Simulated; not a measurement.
Results of LDA (PAW) for fcc Co (high-temperature phase).

Numerical settings: plane-wave cutoff 520 eV, 26×26×26 k mesh, Fermi–Dirac smearing 0.05 eV, spin-polarised start, scalar-relativistic PAW data made under PBE.

Cell (relaxed at this level):

Space group Fm-3m (No. 225); a = b = c = 3.426 Å, α = β = γ = 90.00°

```csv
atom,site,symmetry,x,y,z
Co,4a,m-3m,0.0000,0.0000,0.0000
```
(The calculation used a cell of 1 atom; values per cell refer to that cell.)

### Question
What does this level give for the bulk modulus B0?

### Answer

* **bulk modulus B0**: 275 GPa

The run finds no gap.

Note: the magnetic order was assumed, not searched for or taken from measurement; the bulk modulus is −V dP/dV from two relaxed cells at ±2 % in volume; the volume lies 10 % below that of the published cell.

The computed numbers hold no vibrational or temperature effects.
